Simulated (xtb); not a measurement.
C$_{2}$H$_{6}$, triplet, at the geometry of the source list (a higher spin typed on purpose: for a closed-shell molecule this is an excited state); GFN0-xTB (xtb).

Here is a job for xtb.
```
$ xtb mol.xyz --gfn 0 --uhf 2 --acc 1000 --json

# file mol.xyz
8

C     -0.75270000     0.10480000    -0.01340000
C      0.75270000    -0.10480000     0.01340000
H     -1.21990000    -0.55900000    -0.73750000
H     -0.99280000     1.13000000    -0.28650000
H     -1.18600000    -0.09780000     0.96360000
H      0.99280000    -1.13000000     0.28650000
H      1.21990000     0.55900000     0.73750000
H      1.18600000     0.09780000    -0.96360000
```

What the program printed (banner, timings and long lists left out):

```
   ID    Z sym.   atoms
    1    6 C      1, 2
    2    1 H      3-8

           -------------------------------------------------
          |                Calculation Setup                |
           -------------------------------------------------

           -------------------------------------------------
          |                 G F N 0 - x T B                 |
           -------------------------------------------------

          ...................................................
          :                      SETUP                      :
          :.................................................:
          :  # basis functions                  20          :
          :  # atomic orbitals                  20          :
          :  # shells                           16          :
          :  # electrons                        14          :
          :  electronic temp.          300.0000000     K    :
          :  accuracy                 1000.0000000          :
          :  -> integral cutoff          0.2000000E+02      :
          :  -> integral neglect         0.1000000E-04      :
          ...................................................

         :::::::::::::::::::::::::::::::::::::::::::::::::::::
         ::                     SUMMARY                     ::
         :::::::::::::::::::::::::::::::::::::::::::::::::::::
         :: total energy              -7.254822244903 Eh    ::
         :: gradient norm              0.067993417398 Eh/a0 ::
         :: HOMO-LUMO gap              1.048926853951 eV    ::
         ::.................................................::
         :: H0 energy                 -7.372778232167 Eh    ::
         :: repulsion energy           0.129239813147 Eh    ::
         :: electrostat energy        -0.010305417322 Eh    ::
         :: -> Gsolv                   0.000000000000 Eh    ::
         ::    -> Gsasa                0.000000000000 Eh    ::
         ::    -> Gshift               0.000000000000 Eh    ::
         :: dispersion energy         -0.000978408562 Eh    ::
         :: short-range corr.          0.000000000000 Eh    ::
         :: add. restraining           0.000000000000 Eh    ::
         :: total charge              -0.000000000000 e     ::
         :::::::::::::::::::::::::::::::::::::::::::::::::::::

           -------------------------------------------------
          |                Property Printout                |
[...]
        18                          0.3251499               8.8478
        19                          0.3327677               9.0551
        20                          0.3915437              10.6544
      -------------------------------------------------------------
                  HL-Gap            0.0385474 Eh            1.0489 eV
             Fermi-level            0.0000000 Eh            0.0000 eV

     #   Z          covCN         q      C6AA      α(0)
     1   6 C        3.750    -0.315    30.333     7.949
     2   6 C        3.750    -0.315    30.333     7.949
     3   1 H        0.925     0.105     1.739     2.062
     4   1 H        0.925     0.105     1.739     2.062
     5   1 H        0.925     0.105     1.739     2.062
     6   1 H        0.925     0.105     1.739     2.062
     7   1 H        0.925     0.105     1.739     2.062
     8   1 H        0.925     0.105     1.739     2.062

 Mol. C6AA /au·bohr⁶  :        357.427187
 Mol. C8AA /au·bohr⁸  :       7509.742500
 Mol. α(0) /au        :         28.272080

Wiberg/Mayer (AO) data.
largest (>0.10) Wiberg bond orders for each atom

 ---------------------------------------------------------------------------
     #   Z sym  total        # sym  WBO       # sym  WBO       # sym  WBO
 ---------------------------------------------------------------------------
     1   6 C    3.709 --     2 C    1.118     3 H    0.825     4 H    0.825
                             5 H    0.825
     2   6 C    3.709 --     1 C    1.118     7 H    0.825     6 H    0.825
                             8 H    0.825
     3   1 H    1.118 --     1 C    0.825
     4   1 H    1.118 --     1 C    0.825
     5   1 H    1.118 --     1 C    0.825
     6   1 H    1.118 --     2 C    0.825
     7   1 H    1.118 --     2 C    0.825
     8   1 H    1.118 --     2 C    0.825
 ---------------------------------------------------------------------------

Topologies differ in total number of bonds
Writing topology from bond orders to xtbtopo.mol

 dipole moment from electron density (au)
     X       Y       Z
  -0.0000  -0.0000   0.0000  total (Debye):    0.000

           -------------------------------------------------
          | TOTAL ENERGY               -7.254822244903 Eh   |
          | GRADIENT NORM               0.067993417398 Eh/α |
          | HOMO-LUMO GAP               1.048926853951 eV   |
           -------------------------------------------------

normal termination of xtb
```
